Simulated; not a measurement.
# Energy profile

The step: CH₂O₃ ([O][C]([OH])[OH]) + HF → CH₂O₃ ([O][C]([OH])[OH]) + HF; bonds formed: H1–F7, O5–H6; bonds broken: H1–O2, H6–F7 (atoms numbered as in the saddle structure below).

```json
{"atom": "H1", "x (Å)": "-0.2691", "y (Å)": "0.3432", "z (Å)": "-1.4117"}
{"atom": "O2", "x (Å)": "0.1452", "y (Å)": "-0.6471", "z (Å)": "-1.0278"}
{"atom": "C3", "x (Å)": "0.1971", "y (Å)": "-0.4626", "z (Å)": "0.2154"}
{"atom": "O4", "x (Å)": "0.6436", "y (Å)": "-1.4450", "z (Å)": "0.9570"}
{"atom": "O5", "x (Å)": "-0.1600", "y (Å)": "0.6214", "z (Å)": "0.7781"}
{"atom": "H6", "x (Å)": "-0.4878", "y (Å)": "1.2591", "z (Å)": "-0.0911"}
{"atom": "F7", "x (Å)": "-0.6951", "y (Å)": "1.4919", "z (Å)": "-1.3003"}
{"atom": "H8", "x (Å)": "0.6262", "y (Å)": "-1.1609", "z (Å)": "1.8804"}
```

Electronic energies by CCSD(T) at an estimated basis limit (MP2 extrapolated from triple and quadruple zeta, plus CCSD(T) − MP2 in triple zeta), on PBE0-D4/def2-TZVP structures; CH3FO3, closed shell; no counterpoise correction. Program: an electronic-structure code. Basis: def2-TZVPP and def2-QZVPP. Cores are frozen in the correlated methods. Extrapolation: Hartree–Fock as exp(−7.88 √X), correlation as X^−2.97.

Q: Give the profile in kJ/mol, counted from the separated reactants. (To be estimated.)

A: By the calculation:
```csv
point,kJ/mol
"separated: CH2O3 (linked as [O][C]([OH])[OH]; H1, O2, C3, O4, O5, H8; singlet) + HF (H6, F7; singlet)",0.0
start structure,-48.3
saddle,-3.8
end structure,-43.2
"separated: HF (H1, F7; singlet) + CH2O3 (linked as [O][C]([OH])[OH]; O2, C3, O4, O5, H6, H8; singlet)",7.1
```

The T1 diagnostic stays at or below 0.015.

For scale, one of the runs: CCSD(T)/def2-TZVPP, 197 basis functions, launched by `dft run in.yaml --threads 4 --pin off --events-out ev --progress --plain --max-ram 9574MiB`. Time: 50 s of wall clock on 4 CPU threads of an Arm Neoverse V2; the host was shared. Peak host memory: 2.7 GiB.
